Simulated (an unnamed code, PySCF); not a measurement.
System: C₃H₆O, net charge 0, singlet state. 
Structure (B3LYP-D3(BJ)/def2-TZVP (unnamed code) minimum search):
SMILES: CCC=O
```xyz
10

C     -1.5238     0.0613     0.0765
C     -0.3288    -0.3284    -0.7795
C      1.0078    -0.0772    -0.1359
O      1.1675     0.3908     0.9614
H     -1.5255    -0.4909     1.0163
H     -1.4953     1.1225     0.3239
H     -2.4572    -0.1461    -0.4476
H     -0.3236     0.2053    -1.7384
H     -0.3534    -1.3908    -1.0534
H      1.8839    -0.3607    -0.7585
```

PBE beside other levels, property by property. Cores are frozen in the correlated levels unless marked. UHF or UKS for open shells. No spin-orbit coupling. Non-relativistic. CBS marks a two-point X^-3 extrapolation of the correlation energy; Hartree-Fock from the larger set. [CCSD(T)-MP2]/basis is that difference in the basis named. Rows marked 298 K are enthalpies with B3LYP-D3(BJ) harmonic zero-point and thermal terms from PySCF. Enthalpies of formation rest on the atoms' values in the G2/97 table (older ones for B and Si), with no core term in the frozen-core levels. The coupled-cluster column (unnamed code) is a level with limits of its own: (a) RI-MP2/CBS(aug-cc-pVTZ,aug-cc-pVQZ)+[CCSD(T)-MP2]/aug-cc-pVTZ; (b) RI-MP2/CBS(cc-pVTZ,cc-pVQZ)+[CCSD(T)-MP2]/cc-pVTZ.

```json
[
 {"property": "proton affinity at O, enthalpy at 298 K, to CCC=[OH+] (kcal/mol)", "r2SCAN/def2-TZVPD (unnamed code)": "190.5", "PBE0/def2-TZVPD (unnamed code)": "190.7", "B2PLYP-D3(BJ)/def2-TZVPD (unnamed code + dftd3)": "187.5", "coupled cluster": "188.3 (b)", "measured": "-"},
 {"property": "C-C bond dissociation enthalpy, 298 K, to [CH2]C + [CH]=O (kcal/mol)", "r2SCAN/def2-TZVPD (unnamed code)": "76.9", "PBE0/def2-TZVPD (unnamed code)": "80.8", "B2PLYP-D3(BJ)/def2-TZVPD (unnamed code + dftd3)": "80.2", "coupled cluster": "84.1 (a)", "measured": "-"},
 {"property": "C-H bond dissociation enthalpy, 298 K, to [CH2]CC=O + H atom (kcal/mol)", "r2SCAN/def2-TZVPD (unnamed code)": "95.8", "PBE0/def2-TZVPD (unnamed code)": "97.3", "B2PLYP-D3(BJ)/def2-TZVPD (unnamed code + dftd3)": "99.3", "coupled cluster": "102.1 (a)", "measured": "-"},
 {"property": "enthalpy of formation at 298 K by atomisation (kcal/mol)", "r2SCAN/def2-TZVPD (unnamed code)": "-45.1", "PBE0/def2-TZVPD (unnamed code)": "-46.0", "B2PLYP-D3(BJ)/def2-TZVPD (unnamed code + dftd3)": "-36.3", "coupled cluster": "-43.8 (a)", "measured": "-44.4"}
]
```

Measured values: CRC Handbook, as tabulated in the package chemicals; they hold spin-orbit effects, and any other conformers, which all levels lack, and core correlation, which the frozen-core levels lack. This is an older compilation, not checked against later work.

**Question.** What does PBE/def2-TZVPD (unnamed code) give for each property, and on which side of the measured value, or else of coupled cluster, does it fall?

**Answer.** 
- proton affinity at O, enthalpy at 298 K, to CCC=[OH+]: PBE lies 0.8 kcal/mol above coupled cluster; PBE gives 189.1 kcal/mol.
- C-C bond dissociation enthalpy, 298 K, to [CH2]C + [CH]=O: PBE lies 3.9 kcal/mol below coupled cluster; PBE gives 80.2 kcal/mol.
- C-H bond dissociation enthalpy, 298 K, to [CH2]CC=O + H atom: PBE lies 4.8 kcal/mol below coupled cluster; PBE gives 97.3 kcal/mol.
- enthalpy of formation at 298 K by atomisation: PBE lies 20.4 kcal/mol below the measured value; PBE gives -64.8 kcal/mol.
